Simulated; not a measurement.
A nudged elastic band was laid between two geometries of BF2H (4 atoms, charge 0, multiplicity 1).

Theory: RKS PBE-D4/cc-pVDZ.

| Quantity | Value |
| --- | --- |
| movable images | 7 |
| climbing image | yes |
| spring | 5.0 eV/Å² |
| optimiser | quadratic models (default) |
| start path | through a guess of the saddle point |
| force threshold | 0.05 eV/Å |
| iteration limit | 60 |
| end points | relaxed |

First end point:

```xyz
4
Properties=species:S:1:pos:R:3
B 0.278 0.000 0.206
H 0.218 0.000 1.413
F 1.456 0.000 -0.427
F -0.828 0.000 -0.543
```

Last end point:

```xyz
4
Properties=species:S:1:pos:R:3
B -0.650 0.000 0.333
H 1.132 0.000 0.875
F 1.871 0.000 0.258
F -1.229 0.000 -0.817
```

Problem. What changes between the two ends?

Solution. Bonds broken: B1–H2, B1–F3. Bonds formed: H2–F3. BF2H becomes BF + FH.

Problem. Give the energies along the band, and the barrier.

Solution. The forces met the threshold. The highest image is number 5 of 0 to 8, 4.11 eV above the first end and 0.25 eV above the last; the last end lies 3.86 eV above the first. Neighbouring images differ by up to 1.4 eV, so the band resolves the path poorly. A vibrational analysis at the climbing image gives one clearly imaginary mode, 940i cm⁻¹: a first-order saddle point. The orbitals stay closed-shell, which can raise the energy where a bond breaks towards radicals; this wasn't checked here.

| image | path coordinate (Å) | energy (eV) | B1–H2 (Å) | B1–F3 (Å) | H2–F3 (Å) |
| --- | --- | --- | --- | --- | --- |
| 0 | 0.00 | 0.00 | 1.21 | 1.34 | 2.22 |
| 1 | 0.24 | 0.26 | 1.20 | 1.34 | 1.99 |
| 2 | 0.48 | 1.08 | 1.19 | 1.39 | 1.75 |
| 3 | 0.72 | 2.46 | 1.20 | 1.52 | 1.54 |
| 4 | 0.96 | 3.70 | 1.26 | 1.71 | 1.34 |
| 5 | 1.20 | 4.11 | 1.39 | 1.89 | 1.15 |
| 6 | 1.43 | 3.96 | 1.59 | 2.11 | 1.01 |
| 7 | 1.66 | 3.87 | 1.79 | 2.36 | 0.97 |
| 8 | 1.90 | 3.86 | 1.86 | 2.52 | 0.96 |

Problem. What is the geometry of the highest image?

Solution. 
```xyz
4
Properties=species:S:1:pos:R:3
B -0.343 0.000 0.353
H 0.872 0.000 1.018
F 1.530 0.000 0.076
F -0.935 0.000 -0.798
```

Run time: 37 s on 1 thread of Intel(R) Xeon(R) Platinum 8259CL CPU @ 2.50GHz (Skylake/Cascade Lake) (shared host), peak memory 0.11 GiB.
